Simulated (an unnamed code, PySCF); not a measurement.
acetone (C3H6O), SMILES CC(C)=O.

The structure is a stationary point at PBE0-D3(BJ)/def2-SVP.

Vertical ionisation energy (IE) and electron affinity (EA) in eV. Rows of orbital energies are one-electron estimates. Where ΔSCF, EOM or ADC give a negative EA the extra electron is unbound and the value depends on the basis.

| level | IE | EA |
|---|---|---|
| −ε(HOMO), −ε(LUMO), B3LYP/def2-TZVP (PySCF) | 7.00 | 0.64 |
| −ε(HOMO), −ε(LUMO), PBE/def2-TZVP (PySCF) | 5.62 | 1.54 |
| ΔSCF, PBE0/def2-SVPD (unnamed code), final states of multiplicity 2 and 2 | 9.65 | -1.57 |
| ΔSCF, PBE/def2-SVPD (unnamed code), final states of multiplicity 2 and 2 | (withheld) | (withheld) |

**Question.** What belongs in the gaps? (An estimate is asked for; the answer gives what the named calculation found.)

**Answer.** 
- ΔSCF, PBE/def2-SVPD (unnamed code), final states of multiplicity 2 and 2, IE: 9.54
- ΔSCF, PBE/def2-SVPD (unnamed code), final states of multiplicity 2 and 2, EA: -1.37

**Question.** What vertical singlet–triplet gap does ΔSCF give with PBE0/def2-SVPD (unnamed code) and with PBE/def2-SVPD (unnamed code)? (The exact figures need the calculation; the answer reports its results.)

**Answer.** 3.83 and 3.87 eV (triplet above singlet where positive).
